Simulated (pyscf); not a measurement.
**1,1-elimination: •H₂Si–SiH₂–Cl → [HSi=SiH₂]• + HCl**

Gas phase, doublet surface, charge 0. Bonds broken: Si1–Cl2, Si1–H3. Bonds formed: Cl2–H3. Structures and frequencies: ωB97X-D3(BJ)/def2-SVP in PySCF.

Transition state (Å):

```xyz
7

Si     0.4392    -0.0350    -0.0103
Cl    -1.3378     0.3493    -2.0086
H     -0.3673     1.0725    -0.9133
H      1.4267    -0.6695    -0.9247
Si     0.4310    -0.3087     2.1842
H      1.5202     0.5733     1.2143
H     -0.4159     0.9458     2.3222
```

One imaginary mode, 656i cm⁻¹; descent along it reached the two sides named, in the forms told below.

```tsv
bond	change	reactant side (Å)	saddle	product side
Si1–Cl2	breaks	2.075	2.7	3.1
Si1–H3	breaks	1.490	1.641	3.3
Cl2–H3	forms	2.9	1.632	1.285
```

Electronic energies relative to the reactant's lowest minimum found (kcal/mol):

| level | barrier | reaction energy | reverse barrier |
|---|---|---|---|
| ωB97X-D3(BJ)/def2-TZVP | 84.2 | +67.5 | 16.8 |
| PBE/def2-TZVP | 64.6 | +58.7 | 6.0 |
| r²SCAN/def2-TZVP | 73.6 | +64.8 | 8.8 |
| B3LYP-D3(BJ)/def2-TZVP | 74.2 | +61.2 | 13.0 |
| PBE0-D3(BJ)/def2-TZVP | 74.9 | +63.8 | 11.0 |
| M06-2X/def2-TZVP | 79.2 | +62.1 | 17.1 |
| ωB97M-D3(BJ)/def2-TZVP | 78.0 | +60.4 | 17.6 |
| HF/def2-TZVP | 101.9 | +65.5 | 36.4 |

With ωB97M-D3(BJ)/def2-TZVP energies and thermal terms (ideal gas, 1 atm, RRHO with modes under 100 cm⁻¹ raised to 100, one conformer, R ln 2 for chiral ones without a mode under 150 cm⁻¹), in kcal/mol:

```csv
T (K),ΔH‡,ΔG‡,ΔH,ΔG
298,74.4,74.1,+58.3,+47.9
600,74.3,73.8,+58.3,+37.2
900,74.2,73.6,+57.7,+26.8
1200,73.9,73.5,+56.9,+16.6
```

On the product side the descent ends in HCl beside a hydrogen-bridged form of Si₂H₃ (one H of its SiH₂ group also touches the other silicon), 1.4 kcal/mol over separated HCl and unbridged HSi–SiH₂ and 15.4 kcal/mol under the saddle at ωB97X-D3(BJ)/def2-TZVP. This saddle turned up in a search for another step; its sides and bond changes are read from the two ends of the descent. This is the saddle that the search found; another between the same sides may lie lower.
